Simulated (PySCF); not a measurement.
Gas-phase reaction: 2 CO + 2 C4H10 (n-butane) = CH3COOH + 4 C2H4

Method: PySCF energies plus ideal-gas RRHO corrections (1 bar). Table values come from the NASA 1993 polynomials. † marks an energy on the PBE0/def2-TZVP geometry and frequencies. MP2 freezes the core. All species are closed-shell singlets. B3LYP is the form with VWN-RPA correlation. MP2 isn't extrapolated to the basis-set limit.

B3LYP/def2-TZVP† gives ΔH°(298 K) = 197.2 kJ.

Q: What does MP2/def2-SVP† give, and where does the table lie?

A: MP2/def2-SVP†: 337.2 kJ. Table: 250.4 kJ.
